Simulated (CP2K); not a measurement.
# CH3F (fluoromethane): HF/STO-3G

Aim: the energy change on altering one bond length of CH3F (fluoromethane) at HF/STO-3G, from 2 runs. 

The results are computed with CP2K 2026.2.

8 further runs of the same task are left out: 6 that didn't finish, 2 set aside as unsound or not needed.

### Step 1. Starting point

CH3F has 5 atoms, charge 0, and is taken as a singlet. SMILES: `CF`. The shape is that of a PBE0-D4/def2-TZVP optimisation.

Bond lengths: C1–F2 1.376 Å, C1–H3 1.092 Å, C1–H4 1.092 Å, C1–H5 1.092 Å. Angles: F2–C1–H3 109.1°, F2–C1–H4 109.1°, F2–C1–H5 109.1°, H3–C1–H4 109.9°, H3–C1–H5 109.9°, H4–C1–H5 109.9°.

### Step 2. The energy at HF/STO-3G

The input, molecule.inp:

```
&GLOBAL
  PROJECT_NAME molecule
  RUN_TYPE ENERGY
  PRINT_LEVEL MEDIUM
&END

&FORCE_EVAL
  METHOD QS
  &DFT
    BASIS_SET_FILE_NAME ./sto_3g.basis
    POTENTIAL_FILE_NAME POTENTIAL
    &QS
      METHOD GAPW
      EPS_DEFAULT 1.0E-10
    &END
    &MGRID
      CUTOFF 280
      REL_CUTOFF 50
      NGRIDS 4
    &END
    &POISSON
      PERIODIC NONE
      POISSON_SOLVER MULTIPOLE
    &END
    &SCF
      SCF_GUESS ATOMIC
      EPS_SCF 1.0E-07
      MAX_SCF 100
      ADDED_MOS 10
      &DIAGONALIZATION
        ALGORITHM STANDARD
      &END
      &MIXING
        METHOD DIRECT_P_MIXING
        ALPHA 0.4
      &END
    &END
    # functional
    &XC
      &XC_FUNCTIONAL NONE
      &END
      # exact exchange
      &HF
        FRACTION 1
        &SCREENING
          EPS_SCHWARZ 1.0E-10
        &END
        &MEMORY
          MAX_MEMORY 1050
        &END
      &END
    &END
    # extra output
    &PRINT
      &MOMENTS
        PERIODIC F
        REFERENCE COM
        MAX_MOMENT 1
      &END
      &MO ON
        ENERGIES T
        OCCUPATION_NUMBERS T
        NDIGITS 6
        &EACH
          QS_SCF 0
        &END
        ADD_LAST NUMERIC
      &END
      &LOWDIN ON
      &END
      &HIRSHFELD OFF
      &END
    &END
  &END
  &SUBSYS
    # vacuum box
    &CELL
      ABC 9 8.5 8.8
      PERIODIC NONE
    &END
    &COORD
      C     -0.050700     0.032900     0.007800
      F      1.094100    -0.710500    -0.168600
      H     -0.918700    -0.626900    -0.058000
      H     -0.104800     0.796000    -0.772000
      H     -0.019800     0.508500     0.990700
    &END
    &TOPOLOGY
      &CENTER_COORDINATES
      &END
    &END
    &KIND C
      BASIS_SET STO-3G
      POTENTIAL ALL
      LEBEDEV_GRID 194
      RADIAL_GRID 100
    &END
    &KIND F
      BASIS_SET STO-3G
      POTENTIAL ALL
      LEBEDEV_GRID 194
      RADIAL_GRID 100
    &END
    &KIND H
      BASIS_SET STO-3G
      POTENTIAL ALL
      LEBEDEV_GRID 194
      RADIAL_GRID 100
    &END
  &END
&END
```

On the command line:

```console
$ OMP_NUM_THREADS=1 cp2k.psmp -i molecule.inp > molecule.out 2>&1
```

The program printed (excerpt; [...] marks lines left out):

```text
CP2K| version string:                                       CP2K version 2026.2
[...]
 GLOBAL| Method name                                                        CP2K
[...]
 GLOBAL| Run type                                                         ENERGY
[...]
 *** WARNING in qs_environment.F:2210 :: More added MOs requested than     ***
 *** available. The full set of unoccupied MOs will be used. Use           ***
 *** 'ADDED_MOS -1' to always use all available MOs and to get rid of this ***
[...]
 DFT| Spin restricted Kohn-Sham (RKS) calculation                            RKS
 DFT| Multiplicity                                                             1
[...]
 DFT| Charge                                                                   0
[...]
 QS| Method:                                                                GAPW
[...]
 QS| Density cutoff [a.u.]:                                                140.0
[...]
 QS| Relative density cutoff [a.u.]:                                        25.0
[...]
                             - Atoms:                                          5
[...]
                             - Spherical basis functions:                     13
[...]
 Number of electrons:                                                         18
[...]
     1 P_Mix/Diag. 0.40E+00    0.4     1.23072771      -136.6481025786 -1.37E+02
[...]
    14 DIIS/Diag.  0.41E-07    0.2     0.00000003      -137.1685110670  1.14E-13
  *** SCF run converged in    14 steps ***
[...]
  Overlap energy of the core charge distribution:               0.00000248322021
  Self energy of the core charge distribution:               -137.90755818045756
  Core Hamiltonian energy:                                     -9.03279945871492
  Hartree energy:                                              37.01211728101514
  Exchange-correlation energy:                                  0.00000000000000
  Hartree-Fock Exchange energy:                               -16.49780084584093
[...]
                     Mulliken Population Analysis
 #  Atom  Element  Kind  Atomic population                           Net charge
       1     C        1          6.044985                             -0.044985
       2     F        2          9.151430                             -0.151430
       3     H        3          0.934458                              0.065542
       4     H        3          0.934584                              0.065416
       5     H        3          0.934543                              0.065457
 # Total charge                             18.000000                 -0.000000
[...]
  Dipole moment [Debye]
    X= -0.9557526E+00 Y=  0.6203810E+00 Z=  0.1473774E+00  Total=      1.1489368
 ENERGY| Total FORCE_EVAL ( QS ) energy [hartree]           -137.168511066960605
[...]
```

Wall time 3.3 s (1 thread of Arm Neoverse V1, shared host); peak memory 0.4 GiB.

### Step 3. The distorted shape, same level

The input, job.inp:

```
&GLOBAL
  PROJECT job
  RUN_TYPE ENERGY
  PRINT_LEVEL MEDIUM
&END GLOBAL

&FORCE_EVAL
  METHOD QS
  &DFT
    BASIS_SET_FILE_NAME ./sto_3g.basis
    POTENTIAL_FILE_NAME POTENTIAL
    CHARGE 0
    MULTIPLICITY 1
    &QS
      METHOD GAPW
      EPS_DEFAULT 1.0E-10
    &END QS
    ! real-space grids
    &MGRID
      CUTOFF 280
      REL_CUTOFF 50
      NGRIDS 4
    &END MGRID
    ! isolated system
    &POISSON
      PERIODIC NONE
      POISSON_SOLVER MULTIPOLE
    &END POISSON
    &SCF
      SCF_GUESS ATOMIC
      EPS_SCF 1.0E-07
      MAX_SCF 150
      ADDED_MOS 10
      &DIAGONALIZATION
        ALGORITHM STANDARD
      &END DIAGONALIZATION
      &MIXING
        METHOD DIRECT_P_MIXING
        ALPHA 0.4
      &END MIXING
    &END SCF
    ! exchange and correlation
    &XC
      &XC_FUNCTIONAL NONE
      &END XC_FUNCTIONAL
      &HF
        FRACTION 1
        &SCREENING
          EPS_SCHWARZ 1.0E-10
          SCREEN_ON_INITIAL_P F
        &END SCREENING
        &INTERACTION_POTENTIAL
          POTENTIAL_TYPE COULOMB
        &END INTERACTION_POTENTIAL
        &MEMORY
          MAX_MEMORY 1050
        &END MEMORY
      &END HF
    &END XC
    &PRINT
      &MOMENTS
        PERIODIC F
        REFERENCE COM
        MAX_MOMENT 1
      &END MOMENTS
      &MO ON
        ENERGIES T
        OCCUPATION_NUMBERS T
        NDIGITS 6
        &EACH
          QS_SCF 0
        &END EACH
        ADD_LAST NUMERIC
      &END MO
      &LOWDIN ON
      &END LOWDIN
      &HIRSHFELD OFF
      &END HIRSHFELD
    &END PRINT
  &END DFT
  &SUBSYS
    ! box in angstrom
    &CELL
      ABC [angstrom] 9 8.7 9
      PERIODIC NONE
    &END CELL
    &COORD
      C      4.361600     4.225692     4.515413
      F      5.506400     3.482291     4.339013
      H      3.493600     3.565891     4.449613
      H      4.291271     5.217708     3.501687
      H      4.392500     4.701292     5.498313
    &END COORD
    &KIND C
      BASIS_SET STO-3G
      POTENTIAL ALL
      LEBEDEV_GRID 194
      RADIAL_GRID 100
    &END KIND
    &KIND F
      BASIS_SET STO-3G
      POTENTIAL ALL
      LEBEDEV_GRID 194
      RADIAL_GRID 100
    &END KIND
    &KIND H
      BASIS_SET STO-3G
      POTENTIAL ALL
      LEBEDEV_GRID 194
      RADIAL_GRID 100
    &END KIND
  &END SUBSYS
&END FORCE_EVAL
```

On the command line:

```console
$ OMP_NUM_THREADS=1 cp2k.psmp job.inp > job.out
```

The program printed (excerpt; [...] marks lines left out):

```text
CP2K| version string:                                       CP2K version 2026.2
[...]
 GLOBAL| Method name                                                        CP2K
[...]
 GLOBAL| Run type                                                         ENERGY
[...]
 DFT| Spin restricted Kohn-Sham (RKS) calculation                            RKS
 DFT| Multiplicity                                                             1
[...]
 DFT| Charge                                                                   0
[...]
 QS| Method:                                                                GAPW
[...]
 QS| Density cutoff [a.u.]:                                                140.0
[...]
 QS| Relative density cutoff [a.u.]:                                        25.0
[...]
                             - Atoms:                                          5
[...]
                             - Spherical basis functions:                     13
[...]
 Number of electrons:                                                         18
[...]
     1 P_Mix/Diag. 0.40E+00    0.4     1.17022675      -136.4489659803 -1.36E+02
[...]
    15 DIIS/Diag.  0.86E-07    0.2     0.00000009      -137.1138073333 -1.93E-12
  *** SCF run converged in    15 steps ***
[...]
  Overlap energy of the core charge distribution:               0.00000165846052
  Self energy of the core charge distribution:               -137.90755818045756
  Core Hamiltonian energy:                                     -9.16734932976959
  Hartree energy:                                              37.13181463913316
  Exchange-correlation energy:                                  0.00000000000000
  Hartree-Fock Exchange energy:                               -16.41332596598869
[...]
                     Mulliken Population Analysis
 #  Atom  Element  Kind  Atomic population                           Net charge
       1     C        1          5.993680                              0.006320
       2     F        2          9.148238                             -0.148238
       3     H        3          0.937052                              0.062948
       4     H        3          0.983869                              0.016131
       5     H        3          0.937161                              0.062839
 # Total charge                             18.000000                 -0.000000
[...]
 ENERGY| Total FORCE_EVAL ( QS ) energy [hartree]           -137.113807333321688
[...]
```

Run time: 3.6 s. Hardware: 1 thread of Arm Neoverse V1, shared host; peak memory 0.42 GiB.

### Step 4. What came out

At HF/STO-3G:

| quantity | value |
| --- | --- |
| first shape: total energy | -137.16851 Eh |
| first shape: dipole moment | 1.15 D |
| first shape: HOMO energy | -11.32 eV |
| first shape: LUMO energy | 16.26 eV |
| first shape: HOMO–LUMO gap | 27.59 eV |
| distorted shape: total energy | -137.11381 Eh |
| distorted shape: dipole moment | 1.08 D |
| distorted shape: HOMO energy | -10.43 eV |
| distorted shape: LUMO energy | 11.65 eV |
| distorted shape: HOMO–LUMO gap | 22.08 eV |
| energy change with the C1–H4 bond stretched from 1.092 to 1.420 Å | 1.489 eV |

What this shows: With the C1–H4 bond stretched from 1.092 to 1.420 Å the energy rises by 1.49 eV (34 kcal/mol). The first shape isn't relaxed at this level, so the change isn't measured from a minimum. The minimal basis adds a large error of its own.
